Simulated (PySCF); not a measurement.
## Substituent effects on chemical shifts

Parent skeleton `[BH3:1]`; one hydrogen on atom 1 is replaced by X. Hydrogens on one atom are averaged.

Level of theory: shielding tensors at PBE0/pcSseg-1 (GIAO), structure optimised with PBE0-D3(BJ)/def2-SVP, in PySCF 2.14.0 with density-fitted response routines (one computed conformer, isolated molecule, averaged over atoms made equivalent by symmetry, fast rotation or ring inversion, non-relativistic Hamiltonian).

Referencing at the same level of theory: BF3·OEt2 for 11B; TMS for 1H.

Parent (X = H): B1 94.3, H(B1) 8.28 ppm. Effects are Δδ = δ(X) − δ(H), positive for deshielding.

Q: Order these by the shift of B1, most shielded first.
A. X = BMe2
B. X = SCF3
C. X = C2H5
D. X = CH2SiH3
E. X = allyl

A: B (-26.2 ppm), D (-11.6 ppm), E (-9.4 ppm), C (-1.4 ppm), A (+12.9 ppm).

Q: Order these by the shift of H(B1), most shielded first.
A. X = C2H5
B. X = CH2SiH3
C. X = BMe2
D. X = propynyl

A: D (-1.61 ppm), B (-0.86 ppm), A (-0.50 ppm), C (+1.51 ppm).

Time and hardware: 7 timed runs behind this (PBE0/pcSseg-1 NMR shielding; inputs of 4 to 12 atoms) took 0.8 to 11 s of wall time each (median 5 s), on one thread (processor not recorded).
